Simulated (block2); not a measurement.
# O2F (SMILES [O]OF) at DMRG/ANO-RCC-MB

Aim: the energy change on altering one bond length of O2F at DMRG/ANO-RCC-MB, from 2 runs. Input form: a Python script.

The results are computed with block2 0.5.4.

## (1) The system as given

O2F: 3 atoms, total charge 0, spin state doublet. SMILES: `[O]OF`. The shape is that of a GFN2-xTB optimisation.

Bond lengths: O1–O2 1.194 Å. A long bond or contact: O2–F3 1.563 Å.

## (2) The energy at DMRG/ANO-RCC-MB

The input, job.py:

```python
import numpy as np
from pyscf import cc, dft, gto, mcscf, mp, scf
from pyblock2._pyscf.ao2mo import integrals as itg
from pyblock2.driver.core import DMRGDriver, SymmetryTypes

mol = gto.M(atom="""
O      0.949760    -0.292600     0.491570
O      0.124690     0.486900     0.122000
F     -1.074440    -0.194290    -0.613560
""", basis="ano-rcc-mb", spin=1, verbose=3)
print("nao: %d" % (mol.nao))
mf = scf.ROHF(mol)
mf.conv_tol = 1e-10
mf.max_cycle = 200
mf.kernel()
if not mf.converged:
    mf = mf.newton().run(mf.mo_coeff, mf.mo_occ)
print(f"E(SCF): {mf.e_tot:.10f}")
ref = scf.UHF(mol).run(mf.make_rdm1(), conv_tol=1e-10)
pt = mp.MP2(ref, frozen=3).run()
mycc = cc.CCSD(ref, frozen=3)
mycc.max_cycle = 150
mycc.kernel()
print(f"E(MP2): {pt.e_tot:.10f}")
if mycc.converged:
    print(f"CCSD total energy: {mycc.e_tot:.10f}")
    print("CCSD(T) total energy: %.10f" % (mycc.e_tot + mycc.ccsd_t()))
ks = dft.UKS(mol, xc="blyp").set(conv_tol=1e-9, verbose=3).run(mf.make_rdm1())
if ks.converged:
    print("E(BLYP): %.8f" % (ks.e_tot))
ks = dft.UKS(mol, xc="m06l").set(conv_tol=1e-9, verbose=3).run(mf.make_rdm1())
if ks.converged:
    print("E(M06-L): %.8f" % (ks.e_tot))
ks = dft.UKS(mol, xc="tpssh").set(conv_tol=1e-9, verbose=3).run(mf.make_rdm1())
if ks.converged:
    print("E(TPSSh): %.8f" % (ks.e_tot))
ks = dft.UKS(mol, xc="camb3lyp").set(conv_tol=1e-9, verbose=3).run(mf.make_rdm1())
if ks.converged:
    print(f"E(CAM-B3LYP): {ks.e_tot:.8f}")
ks = dft.UKS(mol, xc="b3lyp").set(conv_tol=1e-9, verbose=3).run(mf.make_rdm1())
if ks.converged:
    print("E(B3LYP): %.8f" % (ks.e_tot))
occ_no, mo = mcscf.addons.make_natural_orbitals(mp.MP2(mf.to_uhf(), frozen=3).run())
mf.mo_coeff = mo
ncas, n_elec, spin, ecore, h1e, g2e, orb_sym = itg.get_rhf_integrals(mf, ncore=3, ncas=12, pg_symm=False, g2e_symm=1)
dmrg = DMRGDriver(scratch="./tmp", symm_type=SymmetryTypes.SU2, stack_mem=1500 << 20, n_threads=1)
idx = dmrg.orbital_reordering(h1e, g2e, method="gaopt")
print("orbital order:", idx.tolist())
h1e = h1e[np.ix_(idx, idx)]
g2e = g2e[np.ix_(idx, idx, idx, idx)]
orb_sym = np.array(orb_sym)[idx]
dmrg.initialize_system(n_sites=ncas, n_elec=n_elec, spin=spin, orb_sym=orb_sym)
mpo = dmrg.get_qc_mpo(h1e=h1e, g2e=g2e, ecore=ecore, iprint=1)
occs = np.array([1.8] * 9 + [1.0] * 1 + [0.2] * 2)[idx]
psi = dmrg.get_random_mps(tag="GS", bond_dim=50, nroots=1, occs=occs)
bond_dims = [50] * 2 + [75] * 3 + [100] * 3
noises = [0.0001] * 2 + [0.0001] * 3 + [1e-05] * 3 + [0]
thrds = [1e-09] * 8
e = dmrg.dmrg(mpo, psi, n_sweeps=14, tol=1e-06, bond_dims=bond_dims, noises=noises, thrds=thrds, iprint=1)
ms, dws, es = dmrg.get_dmrg_results()
print("DW: %.3e" % (dws[-1]))
print(f"total energy: {e:.10f}")
dm1 = dmrg.get_1pdm(psi)
print("occupation numbers:", np.round(np.linalg.eigvalsh(dm1)[::-1], 5).tolist())
c_act = mf.mo_coeff[:, 3:15][:, idx]
dm_ao = c_act @ dm1 @ c_act.T + 2 * mf.mo_coeff[:, :3] @ mf.mo_coeff[:, :3].T
print("dipole / D:", np.round(scf.hf.dip_moment(mol, dm_ao, verbose=0), 4).tolist())
print(f"largest bipartite entropy: {max(dmrg.get_bipartite_entanglement(psi)):.4f}")
csf, coef = dmrg.get_csf_coefficients(psi, cutoff=0.08, iprint=1)
print(f"leading coefficient squared: {np.max(np.abs(coef)) ** 2:.4f}")
ci = mcscf.CASCI(mf, 12, (10, 9))
ci.fix_spin_(ss=0.75)
ci.fcisolver.conv_tol = 1e-10
ci.fcisolver.max_cycle = 200
ci.kernel()
print("E(FCI): %.10f" % (ci.e_tot))
```

Launch:

```sh
$ python job.py
```

Standard output:

```text
nao: 15
converged SCF energy = -248.756320806257
[... 6 lines left out ...]
CCSD total energy: -248.9140040843
[... 2 lines left out ...]
converged SCF energy = -249.961885199942  <S^2> = 0.75505169  2S+1 = 2.0050453
[... 3 lines left out ...]
converged SCF energy = -249.956971569558  <S^2> = 0.77321492  2S+1 = 2.0230817
[... 3 lines left out ...]
converged SCF energy = -249.949573438917  <S^2> = 0.8077816  2S+1 = 2.0569702
[... 4 lines left out ...]
integral symmetrize error =  0.0
integral cutoff error =  0.0
[... 44 lines left out ...]
Sweep =    8 | Direction =  forward | Bond dimension =  100 | Noise =  0.00e+00 | Dav threshold =  1.00e-07
Time elapsed =      7.285 | E =    -248.9259331216 | DE = -9.37e-09 | DW = 4.20826e-10

DW: 4.208e-10
total energy: -248.9259331216
occupation numbers: [1.99956, 1.99898, 1.99858, 1.99512, 1.99055, 1.96346, 1.96279, 1.96202, 1.76968, 1.0455, 0.27046, 0.04329]
dipole / D: [0.2979, 0.1188, 0.1772]
largest bipartite entropy: 0.5084
mps center changed (temporarily)
DTRIE T =      0.001
Number of CSF =          8 (cutoff =      0.08)
Sum of weights of included CSF =    0.943216141936967

CSF          0 2-0222222022  =   -0.874877951607046
CSF          1 2-0222222202  =    0.287022582963186
CSF          2 -20222+22-22  =   -0.160134040913379
CSF          3 -20222222022  =   -0.152780474647511
CSF          4 2-0222+22-22  =   -0.145898718945752
CSF          5 -2+-22222022  =    0.098325575945715
CSF          6 2-0222+222-2  =   -0.089921449035650
CSF          7 2-+-22+22-22  =   -0.086010127505208
leading coefficient squared: 0.7654
CASCI E = -248.925933134946  E(CI) = -95.0605925179805  S^2 = 0.7500000
E(FCI): -248.9259331349
```

Run time: 25 s. Hardware: 1 thread of Arm Neoverse V2, shared host; peak memory 0.3 GiB.

## (3) The distorted shape: a single-point energy at DMRG/ANO-RCC-MB

The input, job.py:

```python
import numpy as np
from pyscf import cc, dft, gto, mcscf, mp, scf
from pyblock2._pyscf.ao2mo import integrals as itg
from pyblock2.driver.core import DMRGDriver, SymmetryTypes

mol = gto.M(atom="""
O      2.02870414    -0.77393167     1.03371043
O      0.23562995     0.92010765     0.23054659
F     -2.03039734    -0.36715489    -1.15946036
""", basis="ano-rcc-mb", unit="bohr", charge=0, spin=1, verbose=4, max_memory=2000)
print("nao: %d" % (mol.nao))
mf = scf.ROHF(mol)
mf.conv_tol = 1e-10
mf.max_cycle = 200
mf.kernel()
if not mf.converged:
    mf = mf.newton().run(mf.mo_coeff, mf.mo_occ)
print("E(HF): %.10f" % (mf.e_tot))
# MP2, CCSD and CCSD(T) with the same frozen core
ref = scf.UHF(mol).run(mf.make_rdm1(), conv_tol=1e-10)
pt = mp.MP2(ref, frozen=3).run()
mycc = cc.CCSD(ref, frozen=3)
mycc.max_cycle = 150
mycc.kernel()
print(f"MP2 total energy: {pt.e_tot:.10f}")
if mycc.converged:
    print("CCSD total energy: %.10f" % (mycc.e_tot))
    print("CCSD(T) total energy: %.10f" % (mycc.e_tot + mycc.ccsd_t()))
# a few density functionals on the same geometry and basis
ks = dft.UKS(mol, xc="blyp").set(conv_tol=1e-9, verbose=3).run(mf.make_rdm1())
if ks.converged:
    print("E(BLYP): %.8f" % (ks.e_tot))
ks = dft.UKS(mol, xc="m06l").set(conv_tol=1e-9, verbose=3).run(mf.make_rdm1())
if ks.converged:
    print("E(M06-L): %.8f" % (ks.e_tot))
ks = dft.UKS(mol, xc="tpssh").set(conv_tol=1e-9, verbose=3).run(mf.make_rdm1())
if ks.converged:
    print("E(TPSSh): %.8f" % (ks.e_tot))
ks = dft.UKS(mol, xc="camb3lyp").set(conv_tol=1e-9, verbose=3).run(mf.make_rdm1())
if ks.converged:
    print("E(CAM-B3LYP): %.8f" % (ks.e_tot))
ks = dft.UKS(mol, xc="b3lyp").set(conv_tol=1e-9, verbose=3).run(mf.make_rdm1())
if ks.converged:
    print(f"E(B3LYP): {ks.e_tot:.8f}")
# CCSD natural orbitals
occ_no, mo = mcscf.addons.make_natural_orbitals(cc.CCSD(mf.to_uhf(), frozen=3).run())
mf.mo_coeff = mo
ncas, n_elec, spin, ecore, h1e, g2e, orb_sym = itg.get_rhf_integrals(mf, ncore=3, ncas=12, pg_symm=False, g2e_symm=1)
driver = DMRGDriver(scratch="./tmp", symm_type=SymmetryTypes.SU2, stack_mem=1500 << 20, n_threads=1)
# orbital ordering
idx = driver.orbital_reordering(h1e, g2e, method="fiedler")
print("orbital order:", idx.tolist())
h1e = h1e[np.ix_(idx, idx)]
g2e = g2e[np.ix_(idx, idx, idx, idx)]
orb_sym = np.array(orb_sym)[idx]
driver.initialize_system(n_sites=ncas, n_elec=n_elec, spin=spin, orb_sym=orb_sym)
mpo = driver.get_qc_mpo(h1e=h1e, g2e=g2e, ecore=ecore, iprint=1)
occs = np.array([1.7] * 9 + [1.0] * 1 + [0.3] * 2)[idx]
ket = driver.get_random_mps(tag="GS", bond_dim=50, nroots=1, occs=occs)
bond_dims = [50] * 4 + [100] * 4
noises = [0.0001] * 4 + [1e-05] * 4 + [0]
thrds = [1e-09] * 8
e = driver.dmrg(mpo, ket, n_sweeps=14, tol=1e-06, bond_dims=bond_dims, noises=noises, thrds=thrds, iprint=1)
ms, dws, es = driver.get_dmrg_results()
print("DW: %.3e" % (dws[-1]))
print("total energy: %.10f" % (e))
dm1 = driver.get_1pdm(ket)
print("natural occupations:", np.round(np.linalg.eigvalsh(dm1)[::-1], 5).tolist())
c_act = mf.mo_coeff[:, 3:15][:, idx]
dm_ao = c_act @ dm1 @ c_act.T + 2 * mf.mo_coeff[:, :3] @ mf.mo_coeff[:, :3].T
print("dipole / D:", np.round(scf.hf.dip_moment(mol, dm_ao, verbose=0), 4).tolist())
print(f"largest bipartite entropy: {max(driver.get_bipartite_entanglement(ket)):.4f}")
csf, coef = driver.get_csf_coefficients(ket, cutoff=0.08, iprint=1)
print("c0^2: %.4f" % (np.max(np.abs(coef)) ** 2))
# exact diagonalisation in the same space
ci = mcscf.CASCI(mf, 12, (10, 9))
ci.fix_spin_(ss=0.75)
ci.fcisolver.conv_tol = 1e-10
ci.fcisolver.max_cycle = 200
ci.kernel()
print(f"exact diagonalisation: {ci.e_tot:.10f}")
```

Launch:

```sh
$ python job.py
```

Standard output:

```text
[INPUT] verbose = 4
[INPUT] num. atoms = 3
[INPUT] num. electrons = 25
[INPUT] charge = 0
[INPUT] spin (= nelec alpha-beta = 2S) = 1
[INPUT] symmetry False subgroup None
[INPUT] Mole.unit = bohr
[INPUT] Symbol           X                Y                Z      unit          X                Y                Z       unit  Magmom
[INPUT]  1 O      1.073543998587  -0.409547002573   0.547016002246 AA    2.028704140000  -0.773931670000   1.033710430000 Bohr   0.0
[INPUT]  2 O      0.124689999750   0.486899999973   0.122000001483 AA    0.235629950000   0.920107650000   0.230546590000 Bohr   0.0
[INPUT]  3 F     -1.074440001441  -0.194290000666  -0.613559999477 AA   -2.030397340000  -0.367154890000  -1.159460360000 Bohr   0.0

nuclear repulsion = 64.5922570498392
number of shells = 6
number of NR pGTOs = 123
number of NR cGTOs = 15
basis = ano-rcc-mb
ecp = {}
CPU time:         0.54
nao: 15

[... 49 lines left out ...]
converged SCF energy = -248.82874054106
[... 132 lines left out ...]
UCCSD converged
[... 4 lines left out ...]
CCSD(T) total energy: -248.9951245990
[... 31 lines left out ...]
converged SCF energy = -250.025677525867  <S^2> = 0.76142258  2S+1 = 2.0113901
[... 36 lines left out ...]
Init t2, MP2 energy = -0.106361234077091
[... 49 lines left out ...]
integral symmetrize error =  0.0
integral cutoff error =  0.0
[... 55 lines left out ...]
Sum of weights of included CSF =    0.946805009833316
[... 1 line left out ...]
CSF          0 02-222202222  =    0.899040085254581
CSF          1 02-222220222  =   -0.285569295425678
CSF          2 022+-22-2222  =    0.136690271685104
CSF          3 20-222202222  =   -0.111804160718727
CSF          4 +-22-2202222  =    0.099719429713315
CSF          5 +--+222-2222  =    0.089864026440574
CSF          6 -+22-2202222  =   -0.088194125717116
c0^2: 0.8083

******** <class 'pyscf.mcscf.casci.CASCI'> ********
CAS (10e+9e, 12o), ncore = 3, nvir = 0
natorb = False
canonicalization = True
sorting_mo_energy = False
max_memory 2000 MB (current use 312 MB)
******** <class 'pyscf.fci.addons.SpinPenaltyFCISolver'> ********
max. cycles = 200
conv_tol = 1e-10
davidson only = True
linear dependence = 1e-12
level shift = 0.001
max iter space = 12
max_memory 2000 MB
nroots = 1
pspace_size = 400
spin = None
Density matrix diagonal elements [1.99944836 1.99782937 1.99800784 1.99186233 1.99379662 1.9435281
 1.94384352 1.92781272 1.80549764 1.06247124 0.25495425 0.08094799]
CASCI converged
CASCI E = -249.000673615685  E(CI) = -92.4932321369599  S^2 = 0.7500000
exact diagonalisation: -249.0006736157
```

Wall time 23 s (1 thread of Arm Neoverse V2, shared host); peak memory 0.3 GiB.

## (4) Results

At DMRG/ANO-RCC-MB, 3 core orbitals frozen:

| quantity | value |
| --- | --- |
| run 1, DMRG/ANO-RCC-MB: total energy | -248.92593 Eh |
| run 1, DMRG/ANO-RCC-MB: dipole moment (of the density that the program reports) | 0.37 D |
| distorted shape: total energy | -249.00067 Eh |
| distorted shape: dipole moment (of the density that the program reports) | 0.29 D |
| energy change with the O1–O2 bond stretched from 1.194 to 1.373 Å | -2.034 eV |

In words: With the O1–O2 bond stretched from 1.194 to 1.373 Å the energy falls by 2.03 eV (196 kJ/mol). The first shape isn't relaxed at this level, so the change isn't measured from a minimum. The minimal basis adds a large error of its own. The basis (run 1, DMRG/ANO-RCC-MB) was made for a relativistic Hamiltonian, but the run is non-relativistic. The basis (distorted shape) was made for a relativistic Hamiltonian, but the run is non-relativistic.
